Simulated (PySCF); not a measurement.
Gas-phase reaction: 4 C4H6 (butadiene) → 4 C3H4 (allene) + C4H8 (1-butene)

Energies from PySCF (xtb for GFN2), thermal terms from the rigid-rotor harmonic-oscillator model, ideal gas at 1 bar. The comparison is the NASA 1993 polynomial table, which mixes measured and estimated data. S°(298 K) at PBE0/def2-TZVP differs from the NASA 1993 table for C4H8 (1-butene) (-15 J/mol/K); whether the harmonic model or the table's entry is off was not settled. † marks an energy on the PBE0/def2-TZVP geometry and frequencies; other levels use their own. CCSD(T) freezes the core. 6-31G* has spherical d functions here. All species are closed-shell singlets. B3LYP is the form with VWN-RPA correlation. CCSD(T) isn't extrapolated to the basis-set limit. The harmonic model lacks anharmonicity and excited electronic states, which grow with temperature; levels with a mode under 35 cm⁻¹ are left out. Internal rotation in C4H6 (butadiene), C4H8 (1-butene) is treated as a harmonic vibration of one conformer, which makes the entropy rough.

```tsv
level	ΔH°(298 K), kJ	minus table	ΔG°(600 K), kJ
table	323.1	-	224.2
B3LYP/def2-TZVP†	272.6	-50.5	177.6
CCSD(T)/def2-SVP†	327.1	4.0	232.1
GFN2-xTB	257.9	-65.2	161.8
HF/6-31G*	314.0	-9.1	220.6
M06-2X/def2-TZVP†	277.8	-45.3	182.8
PBE/def2-SVP	295.2	-27.9	198.0
PBE/def2-TZVP†	273.4	-49.7	178.4
r2SCAN/def2-TZVP†	287.8	-35.3	192.8
```
